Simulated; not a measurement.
`C=C(F)C(=N)O` + CH₃NH₂ → `C=C(F)NC` + `N=CO`  (substitution at a C–C bond)

Program: an electronic-structure code. Geometries: PBE0-D4/def2-TZVP. ΔE: electronic, gas phase. CCSD(T)/CBS adds triple-zeta CCSD(T) − MP2 to the extrapolated MP2 energy (def2 sets, frozen cores). This one scheme is used for every species. One conformer a species, not always the lowest.

```
             level  ΔE (kJ/mol)
SCS-MP2/def2-TZVPP         -4.9
SCS-MP2/def2-QZVPP         -4.6
```

Q: What does CCSD(T)/CBS give? (An estimate is asked.)

A: the program gave: -2.6 kJ/mol. The listed levels differ from it by -2.3, -2.0 kJ/mol.

Largest T1 diagnostic among the species: 0.014.

In def2-TZVPP, CCSD(T) changes the Hartree–Fock value by +10.4 kJ/mol (the triples alone add +1.6 kJ/mol) and MP2 changes it by +8.1 kJ/mol.

CCSD(T)/CBS has its own doubt, a few kJ/mol and more with outer-core shells, so smaller differences from it don't rank the levels.

Wall time of a run on species here: CCSD(T)/def2-QZVPP single point, 9.2 min. It ran on 2 threads of Arm Neoverse V2. Shared host; development build.
